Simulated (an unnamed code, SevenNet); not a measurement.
Chalcopyrite ZnSnP₂: equilibrium lattice constant a by level of theory

No measured value is used here.

```
level (code)            value (Å)
----------------------  ---------
SevenNet-0 (SevenNet)       5.715
LDA (unnamed code)                5.571
BLYP (unnamed code)               5.816
PBE (unnamed code)                5.702
PBEsol (unnamed code)             5.621
revPBE (unnamed code)             5.744
RPBE (unnamed code)               5.761
PBE-D3(BJ) (unnamed code)         5.630
PBE-D4 (unnamed code)             5.630
PBEsol-D3(BJ) (unnamed code)      5.566
r²SCAN+rVV10 (unnamed code)       5.630
HSE06 (unnamed code)              5.668
```

SevenNet-0, LDA, BLYP, PBE, PBEsol, revPBE, RPBE, PBE-D3(BJ), PBE-D4, PBEsol-D3(BJ), r²SCAN+rVV10, HSE06: the relaxation could not lower the start's symmetry, so the cell can be a saddle point above a distorted one. Cutoffs and k meshes differ between the levels. The unnamed code's density-functional and Hartree–Fock values are scalar-relativistic unless marked +SOC, with PAW data made under PBE.

Machine-learned potentials (SevenNet-0) are trained on DFT data, which may include these solids.

The unnamed code is a quantum-chemistry and plane-wave program.
